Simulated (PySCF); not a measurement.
# C4H6ClN: runs on many settings

Which settings matter for C4H6ClN (`C=C(Cl)/N=C\C`)?

Programs: PySCF 2.14.0, with density-fitted response routines of our own. Each step states its level of theory. These are calculated values for one molecule in the gas phase, unless marked as measured. Atoms are numbered from 0 throughout.

### 1 The molecule as given

12 atoms, charge 0, multiplicity 1; geometry from: GFN2-xTB.

Bonds of the start (Å): C0–C1 1.33, C1–Cl2 1.77, C1–N3 1.35, N3–C4 1.26, C4–C5 1.49, C0–H6 1.07, C0–H7 1.07, C4–H8 1.09, C5–H9 1.09, C5–H10 1.09, C5–H11 1.09.

### 2 NMR shieldings: PBE0/pcSseg-1

The job: settings as JSON, then the geometry in Å.

```
{"job": {"kind": "nmr", "xc": "PBE0", "basis": "pcSseg-1"}, "charge": 0, "multiplicity": 1}
C     -2.417422    -0.162932     0.298643
C     -1.201990     0.096589    -0.175228
Cl    -0.847594     1.744986    -0.720352
N     -0.272343    -0.870246    -0.352005
C      0.985584    -0.799144    -0.276085
C      1.849565     0.350427     0.114207
H     -2.669147    -1.163769     0.597686
H     -3.155128     0.606886     0.420856
H      1.503644    -1.722831    -0.520587
H      1.315152     1.062121     0.737784
H      2.732040    -0.010470     0.637241
H      2.178838     0.867696    -0.788189
```

With the program's defaults for keys left out, this is: GIAO PBE0/pcSseg-1 NMR shielding, non-relativistic, gas phase.

Command:

```
OMP_NUM_THREADS=1 python probes_run.py task.json out
```

One launch serves the whole session: the jobs run in the order shown.

The log of the run:

```text
coarse grid: 10752 points
cycle   1  E = -670.4088561212  dE =  8.081e-01  |g| = 4.457e-01  |ddm| = 3.132e+00
cycle   2  E = -670.3650166356  dE =  4.384e-02  |g| = 6.275e-01  |ddm| = 8.256e-01
cycle   3  E = -670.4559117148  dE = -9.090e-02  |g| = 9.705e-02  |ddm| = 5.131e-01
cycle   4  E = -670.4583350096  dE = -2.423e-03  |g| = 2.959e-02  |ddm| = 1.172e-01
cycle   5  E = -670.4585402323  dE = -2.052e-04  |g| = 9.166e-03  |ddm| = 3.148e-02
cycle   6  E = -670.4585591445  dE = -1.891e-05  |g| = 3.399e-03  |ddm| = 1.065e-02
cycle   7  E = -670.4585615049  dE = -2.360e-06  |g| = 1.316e-03  |ddm| = 3.579e-03
final grid: 99808 points
cycle   8  E = -670.4919104073  dE = -2.707e-05  |g| = 7.711e-03  |ddm| = 2.115e-02
cycle   9  E = -670.4918983233  dE =  1.208e-05  |g| = 1.048e-02  |ddm| = 1.665e-02
cycle  10  E = -670.4919234797  dE = -2.516e-05  |g| = 2.385e-03  |ddm| = 1.070e-02
cycle  11  E = -670.4919247236  dE = -1.244e-06  |g| = 3.543e-04  |ddm| = 1.860e-03
cycle  12  E = -670.4919247502  dE = -2.663e-08  |g| = 7.692e-05  |ddm| = 3.517e-04
cycle  13  E = -670.4919247514  dE = -1.186e-09  |g| = 3.814e-05  |ddm| = 1.000e-04
cycle  14  E = -670.4919247517  dE = -3.275e-10  |g| = 9.624e-06  |ddm| = 3.461e-05
converged SCF energy = -670.4919247517

GIAO shielding tensors (ppm)
atom      isotropic    diamagn.    paramagn.     s11        s22        s33       span
  0 C       67.700     251.360    -183.659    -20.681     78.171    145.611    166.292
  1 C       38.030     254.556    -216.525    -68.774     83.981     98.883    167.657
  2 Cl     665.379    1147.994    -482.614    485.704    530.067    980.367    494.662
  3 N     -106.171     330.362    -436.532   -390.141   -127.092    198.721    588.862
  4 C       18.646     252.622    -233.976    -79.719      6.048    129.611    209.330
  5 C      162.285     251.738     -89.453    143.846    164.425    178.584     34.738
  6 H       26.185      29.827      -3.642     23.596     24.655     30.304      6.708
  7 H       26.333      29.732      -3.399     23.145     24.873     30.980      7.835
  8 H       24.140      29.984      -5.844     20.875     23.924     27.622      6.747
  9 H       29.121      30.901      -1.780     23.969     31.202     32.191      8.222
 10 H       29.853      28.779       1.073     26.784     27.653     35.121      8.337
 11 H       29.550      29.063       0.487     25.700     28.838     34.113      8.413
```

Wall time 14 s (1 thread of Arm Neoverse V1, shared host); peak memory 0.66 GiB.

The references, computed at this level on geometries of the same kind, shield at (ppm): 1H TMS 31.72, 13C TMS 186.9, 15N NH3 267.7, 35Cl HCl 950. Their shielding less the atom's gives the shift. The references are single molecules in the gas phase, so shifts against H2O, NH3, PH3, H3PO4 or CFCl3 are not on the usual liquid scales and can be off by tens of ppm. Atoms listed in one row are averaged.

```tsv
atoms	environment	σ (ppm)	δ (ppm)	δ scaled to CDCl3
C4	C=N carbon	18.6	168.3	162.3
C1	fully substituted alkene carbon bonded to Cl	38.0	148.9	143.4
C0	terminal =CH2 carbon	67.7	119.2	114.4
C5	methyl carbon	162.3	24.6	22.1
H8	hydrogen on a C=N carbon	24.14	7.58	7.25
H6	hydrogen on a terminal =CH2 carbon	26.18	5.53	5.32
H7	hydrogen on a terminal =CH2 carbon	26.33	5.38	5.18
H9, H10, H11	hydrogen on a methyl carbon	29.51	2.21	2.19
Cl2	chlorine bonded to C	665	284	–
N3	imine nitrogen	-106.2	373.9	–
```

The scaled column applies a straight-line fit of computed shieldings to shifts measured in CDCl3, with any fitted terms for Cl, Br or S neighbours (root-mean-square error 0.16 ppm for H, 1.9 ppm for C).

The run also stored atomic charges by several schemes (e):

```tsv
atoms	Mulliken	IAO	Hirshfeld	ESP fit
C0	-0.06	-0.34	-0.12	-0.52
C1	-0.02	0.09	0.06	0.38
Cl2	-0.12	-0.09	-0.04	-0.15
N3	-0.38	-0.25	-0.15	-0.58
C4	0.04	0.07	0.07	0.49
C5	-0.28	-0.47	-0.12	-0.42
```

Mayer bond orders: C0–C1 1.82, C1–Cl2 0.98, C1–N3 1.15, N3–C4 1.88, C4–C5 1.04.

### 3 Excited states and response: PBE0/def2-SVPD

The job, as its differences from that of step 2:

```diff
@@ -1,2 +1,2 @@
-{"job": {"kind": "nmr", "xc": "PBE0", "basis": "pcSseg-1"}, "charge": 0, "multiplicity": 1}
+{"job": {"kind": "uv", "xc": "PBE0", "basis": "def2-SVPD", "nstates": 6, "ntriplets": 2}, "charge": 0, "multiplicity": 1}
 C     -2.417422    -0.162932     0.298643
```

Level: TDDFT PBE0/def2-SVPD, vertical, gas phase, core orbitals frozen in the response.

The log of the run:

```text
coarse grid: 10752 points
cycle   1  E = -670.1389680392  dE =  7.532e-01  |g| = 4.262e-01  |ddm| = 5.802e+00
cycle   2  E = -670.0952782761  dE =  4.369e-02  |g| = 6.088e-01  |ddm| = 2.106e+00
cycle   3  E = -670.1835792339  dE = -8.830e-02  |g| = 9.310e-02  |ddm| = 1.284e+00
cycle   4  E = -670.1858975477  dE = -2.318e-03  |g| = 2.656e-02  |ddm| = 1.730e-01
cycle   5  E = -670.1860689332  dE = -1.714e-04  |g| = 9.488e-03  |ddm| = 5.281e-02
cycle   6  E = -670.1860903889  dE = -2.146e-05  |g| = 3.246e-03  |ddm| = 2.297e-02
cycle   7  E = -670.1860926639  dE = -2.275e-06  |g| = 1.020e-03  |ddm| = 7.703e-03
final grid: 99808 points
cycle   8  E = -670.2591386185  dE = -2.319e-05  |g| = 6.852e-03  |ddm| = 1.012e-01
cycle   9  E = -670.2591283124  dE =  1.031e-05  |g| = 9.524e-03  |ddm| = 3.857e-02
cycle  10  E = -670.2591501638  dE = -2.185e-05  |g| = 2.095e-03  |ddm| = 2.565e-02
cycle  11  E = -670.2591511935  dE = -1.030e-06  |g| = 2.250e-04  |ddm| = 3.338e-03
cycle  12  E = -670.2591512055  dE = -1.199e-08  |g| = 6.830e-05  |ddm| = 5.607e-04
cycle  13  E = -670.2591512065  dE = -1.048e-09  |g| = 3.511e-05  |ddm| = 1.504e-04
cycle  14  E = -670.2591512068  dE = -2.998e-10  |g| = 8.000e-06  |ddm| = 6.198e-05
converged SCF energy = -670.2591512068

Static polarisability (au): isotropic 75.005, principal 50.241 72.044 102.729

Singlet excitations
state   eV       nm        f      main configurations
  1   4.1154    301.3   0.05381   H->L 0.76, H-1->L 0.21
  2   5.2634    235.6   0.10258   H-1->L 0.72, H->L 0.16
  3   6.0763    204.0   0.10681   H->L+1 0.82
  4   6.2475    198.5   0.00219   H-2->L 0.93
  5   6.5494    189.3   0.02239   H->L+2 0.91
  6   6.8158    181.9   0.17682   H-3->L 0.77, H-1->L+1 0.10

Triplet excitations (Tamm-Dancoff, eV): 2.8992 4.1459
```

Wall time 22 s (1 thread of Arm Neoverse V1, shared host); peak memory 0.72 GiB.

Frontier orbitals and where they lie:

```tsv
orbital	eV	atoms
HOMO−3	-9.28	Cl2 42 %, N3 21 %, C4 12 %
HOMO−2	-9.06	Cl2 76 %, C1 7 %, N3 6 %
HOMO−1	-8.00	N3 35 %, Cl2 28 %, C4 11 %
HOMO	-6.79	C0 28 %, N3 24 %, C1 18 %
LUMO	-1.48	C4 28 %, N3 19 %, C0 17 %
LUMO+1	0.46	Cl2 37 %, C1 25 %, C0 12 %
LUMO+2	0.81	C5 21 %, C4 17 %, H10 13 %
```

With each of the 6 states as a Gaussian band of 0.4 eV half-width at 1/e, the curve within the window shown has maxima at 301 nm (ε 2,200), 235 nm (ε 4,200), 183 nm (ε 8,000) L/(mol cm). Beyond the last state computed it falls off for lack of states. The curve at chosen wavelengths:

nm, ε (L/mol/cm) and a bar:
```
      174       4207 ################
      181       7786 ##############################
      188       6947 ###########################
      195       5347 ####################
      202       5049 ###################
      210       4019 ###############
      217       3087 ###########
      224       3342 ############
      231       4089 ###############
      238       4102 ###############
      245       3187 ############
      252       1989 #######
      259       1115 ###
      267        756 ##
      274        912 ###
      281       1317 ####
      288       1768 ######
      295       2088 #######
      302       2177 ########
      309       2031 #######
      316       1719 ######
      324       1281 ####
      331        916 ###
      338        615 ##
      345        391 #
      352        237
```

Further results of this job:

```tsv
property	computed
dipole moment (D)	1.88
polarisability (Å³)	11.11
HOMO–LUMO gap (eV)	5.31
−ε(HOMO) (eV)	6.79
```

### 4 Indirect couplings: B97-2/Sadlej pVTZ

The job, as its differences from that of step 3:

```diff
@@ -1,2 +1,2 @@
-{"job": {"kind": "uv", "xc": "PBE0", "basis": "def2-SVPD", "nstates": 6, "ntriplets": 2}, "charge": 0, "multiplicity": 1}
+{"job": {"kind": "j", "xc": "B97-2", "basis": "Sadlej pVTZ", "scf": {"level_shift": 0.1}}, "charge": 0, "multiplicity": 1}
 C     -2.417422    -0.162932     0.298643
```

Method: B97-2/Sadlej pVTZ indirect spin-spin coupling, non-relativistic, gas phase.

The log of the run:

```text
final grid: 99808 points
cycle   1  E = -670.9012801217  dE =  7.734e-01  |g| = 4.579e-01  |ddm| = 2.976e+01
cycle   2  E = -670.8917147937  dE =  9.565e-03  |g| = 5.424e-01  |ddm| = 3.132e+00
cycle   3  E = -670.9542355253  dE = -6.252e-02  |g| = 7.011e-02  |ddm| = 1.560e+00
cycle   4  E = -670.9555065616  dE = -1.271e-03  |g| = 2.261e-02  |ddm| = 4.520e-01
cycle   5  E = -670.9556149050  dE = -1.083e-04  |g| = 7.515e-03  |ddm| = 1.160e-01
cycle   6  E = -670.9556259208  dE = -1.102e-05  |g| = 3.859e-03  |ddm| = 4.176e-02
cycle   7  E = -670.9556293517  dE = -3.431e-06  |g| = 1.081e-03  |ddm| = 1.274e-02
cycle   8  E = -670.9556296482  dE = -2.966e-07  |g| = 2.487e-04  |ddm| = 7.542e-03
cycle   9  E = -670.9556296697  dE = -2.145e-08  |g| = 4.348e-05  |ddm| = 1.153e-03
cycle  10  E = -670.9556296714  dE = -1.680e-09  |g| = 1.927e-05  |ddm| = 3.767e-04
cycle  11  E = -670.9556296717  dE = -3.187e-10  |g| = 8.192e-06  |ddm| = 1.379e-04
level shift removed, Fock matrix diagonalised once more
converged SCF energy = -670.9556296717

Indirect spin-spin couplings (Hz)
  i      j    bonds     total        FC       PSO       DSO        SD
  0 C    1 C    1    105.063   112.836    -8.022     0.249         -
  0 C    3 N    2     -8.276    -9.053     0.204     0.008     0.565
  0 C    4 C    3      8.748     8.143     0.708    -0.103         -
  0 C    5 C    4     -0.479    -0.439     0.020    -0.061         -
  0 C    6 H    1    148.940   148.203     0.004     0.732         -
  0 C    7 H    1    150.004   149.205     0.054     0.746         -
  0 C    8 H    4     -1.705    -1.687     0.338    -0.357         -
  0 C    9 H    5      0.392     0.442     0.058    -0.108         -
  0 C   10 H    5      0.753     0.845     0.182    -0.274         -
  0 C   11 H    5      2.550     2.670     0.181    -0.301         -
  1 C    3 N    1     -0.207    -1.826     2.108    -0.132    -0.358
  1 C    4 C    2     -9.320    -9.080    -0.190    -0.051         -
  1 C    5 C    3      9.426     9.467    -0.059     0.018         -
  1 C    6 H    2      0.442     1.920    -1.206    -0.272         -
  1 C    7 H    2     -5.312    -3.928    -1.110    -0.274         -
  1 C    8 H    3     21.764    21.952     0.322    -0.511         -
  1 C    9 H    4     -0.871    -1.006    -0.206     0.342         -
  1 C   10 H    4     -0.515    -0.457     0.207    -0.265         -
  1 C   11 H    4     -4.911    -4.865     0.039    -0.085         -
  3 N    4 C    1    -11.510   -16.615     6.882    -0.089    -1.688
  3 N    5 C    2      3.053     2.389     0.680     0.020    -0.037
  3 N    6 H    3     -2.933    -2.945     0.115    -0.053    -0.051
  3 N    7 H    3     -6.250    -6.422    -0.013     0.197    -0.012
  3 N    8 H    2    -11.397   -12.579     1.178     0.128    -0.123
  3 N    9 H    3     -1.712    -2.055     0.260     0.009     0.074
  3 N   10 H    3     -1.896    -2.200     0.089     0.182     0.034
  3 N   11 H    3     -2.498    -2.528    -0.002     0.109    -0.077
  4 C    5 C    1     36.250    37.824    -1.792     0.218         -
  4 C    6 H    4     -1.751    -1.778     0.310    -0.283         -
  4 C    8 H    1    161.775   161.496    -0.694     0.973         -
  4 C    9 H    2     -6.231    -5.932    -0.225    -0.074         -
  4 C   10 H    2     -5.121    -4.769    -0.259    -0.094         -
  4 C   11 H    2     -8.735    -8.785     0.086    -0.036         -
  5 C    6 H    5      0.156     0.228     0.154    -0.226         -
  5 C    8 H    2     11.225    11.585    -0.070    -0.289         -
  5 C    9 H    1    117.939   116.518     0.628     0.793         -
  5 C   10 H    1    114.679   113.103     0.893     0.683         -
  5 C   11 H    1    110.484   108.843     0.897     0.744         -
  6 H    7 H    2     -2.364    -1.680     2.751    -3.435         -
  6 H    8 H    5      0.569     0.737     0.600    -0.768         -
  6 H    9 H    6     -0.451    -0.261     0.468    -0.658         -
  6 H   10 H    6     -0.432    -0.204     0.620    -0.848         -
  6 H   11 H    6     -1.713    -1.383     0.798    -1.128         -
  7 H    8 H    5      0.284     0.716     1.061    -1.493         -
  7 H    9 H    6     -0.495    -0.275     0.291    -0.511         -
  7 H   10 H    6     -0.376    -0.050     0.734    -1.060         -
  7 H   11 H    6     -1.747    -1.363     0.689    -1.073         -
  8 H    9 H    3      7.553     8.362     1.852    -2.662         -
  8 H   10 H    3      4.299     4.217     0.208    -0.126         -
  8 H   11 H    3      1.407     1.683     0.985    -1.260         -
  9 H   10 H    2     -8.936    -8.531     2.117    -2.521         -
  9 H   11 H    2    -13.819   -13.587     1.923    -2.155         -
 10 H   11 H    2    -14.810   -14.437     2.145    -2.518         -
```

It took 40 s on 1 thread of Arm Neoverse V1, shared host; peak memory 0.87 GiB.

This basis has no tight s functions, so the Fermi-contact terms are rough.

Beyond four bonds or across contacts, the largest of 1 Hz or more: C0–H11 2.5 Hz, H7–H11 -1.7 Hz, H6–H11 -1.7 Hz.

A choice of the couplings up to four bonds, sorted by the number of bonds, with means over like pairs; isotopes 13C, 1H, 15N:

```tsv
pair	bonds	J (Hz)	Fermi contact (Hz)	dihedral (°)
C4–H8	1	161.8	161.5	–
C0–H7	1	150.0	149.2	–
C0–H6	1	148.9	148.2	–
C5–H9	1	114.4	112.8	–
C0–C1	1	105.1	112.8	–
C4–C5	1	36.2	37.8	–
N3–C4	1	-11.5	-16.6	–
H9–H10	2	-12.5	-12.2	–
N3–H8	2	-11.4	-12.6	–
C5–H8	2	11.2	11.6	–
C1–C4	2	-9.3	-9.1	–
C0–N3	2	-8.3	-9.1	–
C4–H9	2	-6.7	-6.5	–
C1–H7	2	-5.3	-3.9	–
N3–C5	2	3.1	2.4	–
H6–H7	2	-2.4	-1.7	–
C1–H8	3	21.8	22.0	-177
C1–C5	3	9.4	9.5	4
C0–C4	3	8.7	8.1	-149
N3–H7	3	-6.2	-6.4	-179
H8–H9	3	4.4	4.8	–
N3–H6	3	-2.9	-2.9	3
N3–H9	3	-2.0	-2.3	–
C1–H9	4	-2.1	-2.1	–
C4–H6	4	-1.8	-1.8	–
C0–H8	4	-1.7	-1.7	–
```

Means hide unlike values in this fixed geometry: H8–H9 from 1.4 to 7.6 Hz; C1–H9 from -4.9 to -0.5 Hz. They hold only if the pairs exchange fast.

The spin-dipole term was solved for some atoms only; pairs without it lack that part.

The response was solved for the nuclei of C, H, N alone, so couplings that need other nuclei can be missing.

Quadrupole couplings from the field gradients of the same density:

```tsv
atom	isotope	eQq/h (MHz)	η
Cl2	35Cl	-66.6	0.11
N3	14N	-4.611	0.07
```

Joined with the shifts from before (PBE0/pcSseg-1, scaled to CDCl3), the couplings predict the line list below for 500 MHz. Couplings to quadrupolar nuclei are left out.

1H NMR δ 7.25 (q, J = 4.4 Hz, 1H), 5.32 (d, J = 2.4 Hz, 1H), 5.18 (d, J = 2.4 Hz, 1H), 2.19 (d, J = 4.4 Hz, 3H).

### 5 NMR shieldings: OLYP/def2-SVP

The job, as its differences from that of step 4:

```diff
@@ -1,4 +1,4 @@
-{"job": {"kind": "j", "xc": "B97-2", "basis": "Sadlej pVTZ", "scf": {"level_shift": 0.1}}, "charge": 0, "multiplicity": 1}
+{"job": {"kind": "nmr", "xc": "OLYP", "basis": "def2-SVP", "pop": false, "scf": {"max_cycle": 80}}, "charge": 0, "multiplicity": 1}
 C     -2.417422    -0.162932     0.298643
-C     -1.201990     0.096589    -0.175228
+C     -0.837360     0.174445    -0.317389
 Cl    -0.847594     1.744986    -0.720352
```

Method: GIAO OLYP/def2-SVP NMR shielding, non-relativistic, gas phase.

The log of the run:

```text
final grid: 99808 points
cycle   1  E = -670.3282071325  dE =  8.779e-01  |g| = 6.025e-01  |ddm| = 3.832e+00
cycle   2  E = -669.6697340593  dE =  6.585e-01  |g| = 1.429e+00  |ddm| = 2.599e+00
cycle   3  E = -670.3324219037  dE = -6.627e-01  |g| = 5.400e-01  |ddm| = 2.425e+00
cycle   4  E = -670.4200546506  dE = -8.763e-02  |g| = 2.053e-01  |ddm| = 9.602e-01
cycle   5  E = -670.4273639136  dE = -7.309e-03  |g| = 1.654e-01  |ddm| = 5.172e-01
cycle   6  E = -670.4358741496  dE = -8.510e-03  |g| = 4.928e-02  |ddm| = 1.662e-01
cycle   7  E = -670.4366948149  dE = -8.207e-04  |g| = 1.713e-02  |ddm| = 6.460e-02
cycle   8  E = -670.4367722246  dE = -7.741e-05  |g| = 5.028e-03  |ddm| = 1.695e-02
cycle   9  E = -670.4367784846  dE = -6.260e-06  |g| = 2.509e-03  |ddm| = 4.748e-03
cycle  10  E = -670.4367802303  dE = -1.746e-06  |g| = 1.121e-03  |ddm| = 2.045e-03
cycle  11  E = -670.4367807178  dE = -4.875e-07  |g| = 2.106e-04  |ddm| = 1.870e-03
cycle  12  E = -670.4367807317  dE = -1.397e-08  |g| = 2.709e-05  |ddm| = 3.040e-04
cycle  13  E = -670.4367807319  dE = -1.928e-10  |g| = 1.028e-05  |ddm| = 4.629e-05
converged SCF energy = -670.4367807319

GIAO shielding tensors (ppm)
atom      isotropic    diamagn.    paramagn.     s11        s22        s33       span
  0 C      -21.272     246.288    -267.560   -195.038     40.740     90.482    285.521
  1 C       17.397     255.779    -238.382   -157.446     87.009    122.627    280.073
  2 Cl     662.139    1147.318    -485.180    518.625    682.274    785.517    266.893
  3 N       -3.918     323.427    -327.346   -175.642    -78.397    242.284    417.926
  4 C       69.736     251.463    -181.728     14.259     51.212    143.737    129.478
  5 C      170.177     250.236     -80.058    157.642    168.817    184.073     26.431
  6 H       22.632      30.759      -8.126     10.656     26.350     30.891     20.235
  7 H       22.796      31.706      -8.910     10.254     26.817     31.315     21.061
  8 H       26.678      30.983      -4.305     22.475     26.906     30.653      8.178
  9 H       29.825      32.471      -2.646     24.939     31.723     32.813      7.874
 10 H       29.993      28.809       1.184     26.793     28.146     35.042      8.249
 11 H       29.703      29.563       0.140     26.234     28.780     34.096      7.862
```

Wall time 14 s (1 thread of Arm Neoverse V1, shared host); peak memory 0.48 GiB.

The run ended normally, but its values are not to be used for the molecule: one atom of the first bond was moved so that the bond is 1.3 times as long. Its HOMO lies at -4.15 eV, against -6.76 eV in step 2 (PBE0/pcSseg-1), a different level, so the two don't compare directly.

(Part 1 of 2 ends here.)
